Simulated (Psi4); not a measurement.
**C2H4F2 (1,2-difluoroethane) at M06-L/aug-cc-pVDZ (density fitting with cc-pvdz-jkfit, sweep point 2)**

Aim: the vertical ionisation energy of C2H4F2 (1,2-difluoroethane) at M06-L/aug-cc-pVDZ (density fitting with cc-pvdz-jkfit, sweep point 2), from 2 runs. Input form: a Python script.

The calculation is run with Psi4 1.11.

2 further runs of the same task are left out: 2 that didn't finish.

## Step 1: The system as given

C2H4F2: 8 atoms, total charge 0, spin state singlet. SMILES: `FCCF`. The coordinates come from a PBE0-D4/def2-TZVP relaxation. This is one conformer, not always the lowest.

Bond lengths: F1–C2 1.378 Å, C2–C3 1.498 Å, C3–F4 1.378 Å, C2–H5 1.094 Å, C2–H6 1.095 Å, C3–H7 1.095 Å, C3–H8 1.094 Å. Some angles: F1–C2–C3 110.9°, C2–C3–F4 110.9°, F1–C2–H5 108.2°, F1–C2–H6 108.3°, C3–C2–H5 110.5°, C3–C2–H6 109.4°, C2–C3–H7 109.4°, C2–C3–H8 110.5°, F4–C3–H7 108.3°, F4–C3–H8 108.2°.

## Step 2: A single-point energy at M06-L/aug-cc-pVDZ (density fitting with cc-pvdz-jkfit, sweep point 2)

File calc.py:

```python
import psi4

psi4.set_memory('1600 MB')
psi4.set_num_threads(1)
psi4.core.set_output_file('output.dat', False)

geom = psi4.geometry("""
0 1
F     -2.48001987     1.46561489     1.65163953
C     -0.21873580     1.35315729     0.36509509
C      0.41177132    -1.31540056    -0.33519962
F     -1.16809641    -2.17938335    -2.21636529
H     -0.38017510     2.52815120    -1.32815621
H      1.26658894     2.11263822     1.59088484
H      2.36007896    -1.40306496    -1.02948500
H      0.20860687    -2.56173163     1.30160556
units bohr
symmetry c1
""")

psi4.set_options({
    'basis': 'aug-cc-pVDZ',
    'puream': True,
    'scf_type': 'df',
    'dft_radial_points': 99,
    'dft_spherical_points': 590,
    'df_basis_scf': 'cc-pvdz-jkfit',
})

e, wfn = psi4.energy('m06-l', molecule=geom, return_wfn=True)
print(f'total energy {e:.8f} hartree = {e * 27.211386:.5f} eV')
```

Launch:

```bash
python calc.py
```

output.dat:

```text
[...]
  Running in c1 symmetry.
[...]
  Nuclear repulsion =  128.134632075241342
[...]
  Multiplicity = 1
[...]
  Nalpha       = 17
  Nbeta        = 17
[...]
    Number of basis functions: 128
[...]
   @DF-RKS iter   1:  -278.06291300991433   -3.29091e-01   5.14012e-03 ADIIS/DIIS
[...]
   @DF-RKS iter   8:  -278.28632067441458   -4.90817e-08   4.21874e-07 DIIS
[...]
    Orbital Energies [Eh]
    ---------------------
    Doubly Occupied:
       1A    -24.512799     2A    -24.512795     3A    -10.146195
       4A    -10.146029     5A     -1.193249     6A     -1.184044
       7A     -0.744189     8A     -0.608830     9A     -0.490557
      10A     -0.488569    11A     -0.464706    12A     -0.433753
      13A     -0.424896    14A     -0.360851    15A     -0.316160
      16A     -0.314527    17A     -0.299839
[...]
  @DF-RKS Final Energy:  -278.28632067441458
   => Energetics <=
    Nuclear Repulsion Energy =            128.1346320752413419
    One-Electron Energy =                -638.0311088842455547
    Two-Electron Energy =                 264.8751243270456257
    DFT Exchange-Correlation Energy =     -33.2649681924559957
    Empirical Dispersion Energy =           0.0000000000000000
    VV10 Nonlocal Energy =                  0.0000000000000000
    Total Energy =                       -278.2863206744145828
[...]
 Multipole Moments:
 ------------------------------------------------------------------------------------
     Multipole            Electronic (a.u.)      Nuclear  (a.u.)        Total (a.u.)
 ------------------------------------------------------------------------------------
 L = 1.  Multiply by 2.5417464519 to convert [e a0] to [Debye]
 Dipole X            :         -3.5041308            4.4835203            0.9793895
 Dipole Y            :         -0.6855970            0.8772153            0.1916182
 Dipole Z            :         -0.5424329            0.6940443            0.1516115
 Magnitude           :                                                    1.0094094
[...]
```

Standard output:

```text
total energy -278.28632067 hartree = -7572.55649 eV
```

Run time: 59 s. Hardware: 1 thread of Intel Xeon at 2.70GHz, shared host; peak memory 1.3 GiB.

## Step 3: The doublet cation, same level

File c2h4f2.py:

```python
import psi4

psi4.set_memory(1600000000)
psi4.set_num_threads(1)
psi4.core.set_output_file('run.log', False)

molecule = psi4.geometry("""
1 2
F     -2.48001987     1.46561489     1.65163953
C     -0.21873580     1.35315729     0.36509509
C      0.41177132    -1.31540056    -0.33519962
F     -1.16809641    -2.17938335    -2.21636529
H     -0.38017510     2.52815120    -1.32815621
H      1.26658894     2.11263822     1.59088484
H      2.36007896    -1.40306496    -1.02948500
H      0.20860687    -2.56173163     1.30160556
units bohr
symmetry c1
""")

options = {'basis': 'aug-cc-pVDZ', 'reference': 'uks', 'puream': True, 'scf_type': 'df', 'dft_radial_points': 99, 'dft_spherical_points': 590, 'df_basis_scf': 'cc-pvdz-jkfit', 'maxiter': 100}
psi4.set_options(options)

E = psi4.energy('m06-l', molecule=molecule)
print(f'm06-l energy: {E:.10f} Eh')
```

Launch:

```bash
python c2h4f2.py
```

run.log:

```text
[...]
  Running in c1 symmetry.
[...]
  Nuclear repulsion =  128.134632075241342
[...]
  Multiplicity = 2
[...]
  Nalpha       = 17
  Nbeta        = 16
[...]
    Number of basis functions: 128
[...]
   @DF-UKS iter   1:  -277.68427753188803    4.95446e-02   4.41539e-03 ADIIS/DIIS
[...]
   @DF-UKS iter  11:  -277.85294866827149   -4.84998e-08   3.22997e-07 DIIS
[...]
   @S^2 Observed:                7.523359159E-01
[...]
    Orbital Energies [Eh]
    ---------------------
    Alpha Occupied:
       1A    -24.843390     2A    -24.843385     3A    -10.444318
       4A    -10.444150     5A     -1.506118     6A     -1.497208
       7A     -1.045214     8A     -0.894161     9A     -0.782251
      10A     -0.777417    11A     -0.772335    12A     -0.722177
      13A     -0.715312    14A     -0.680418    15A     -0.614355
      16A     -0.605343    17A     -0.597898
    Alpha Virtual:
      18A     -0.216076    19A     -0.189106    20A     -0.181203
      21A     -0.151367    22A     -0.139475    23A     -0.137414
      24A     -0.104254    25A     -0.087749    26A     -0.074828
[...]
  @DF-UKS Final Energy:  -277.85294866827149
   => Energetics <=
    Nuclear Repulsion Energy =            128.1346320752413419
    One-Electron Energy =                -628.0114828947271235
    Two-Electron Energy =                 254.8608069494049175
    DFT Exchange-Correlation Energy =     -32.8369047981906661
    Empirical Dispersion Energy =           0.0000000000000000
    VV10 Nonlocal Energy =                  0.0000000000000000
    Total Energy =                       -277.8529486682714946
[...]
 Multipole Moments:
 ------------------------------------------------------------------------------------
     Multipole            Electronic (a.u.)      Nuclear  (a.u.)        Total (a.u.)
 ------------------------------------------------------------------------------------
 L = 1.  Multiply by 2.5417464519 to convert [e a0] to [Debye]
 Dipole X            :         -3.0385885            4.4835203            1.4449318
 Dipole Y            :         -0.5945113            0.8772153            0.2827040
 Dipole Z            :         -0.4703737            0.6940443            0.2236706
 Magnitude           :                                                    1.4892206
[...]
```

On the terminal:

```text
m06-l energy: -277.8529486683 Eh
```

It took 2 min on 1 thread of Intel Xeon at 2.70GHz, shared host; peak memory 1.3 GiB.

## Step 4: Summary of results

Level: M06-L/aug-cc-pVDZ (density fitting with cc-pvdz-jkfit, sweep point 2).

| quantity | value |
| --- | --- |
| singlet C2H4F2: total energy | -278.28632 Eh |
| singlet C2H4F2: dipole moment | 2.57 D |
| singlet C2H4F2: HOMO energy | -8.16 eV |
| singlet C2H4F2: LUMO energy | -0.25 eV |
| singlet C2H4F2: HOMO–LUMO gap | 7.90 eV |
| doublet cation: total energy | -277.85295 Eh |
| doublet cation: HOMO energy (highest over α and β) | -15.97 eV |
| doublet cation: LUMO energy (lowest over α and β) | -15.43 eV |
| doublet cation: ⟨S²⟩ | 0.752 |
| vertical ionisation energy (to the doublet cation) | 11.793 eV |

**Reading.** Removing an electron at fixed nuclei costs 11.79 eV (272 kcal/mol). −ε(HOMO) before ionisation, 8.16 eV, is 3.63 eV below this ionisation energy.
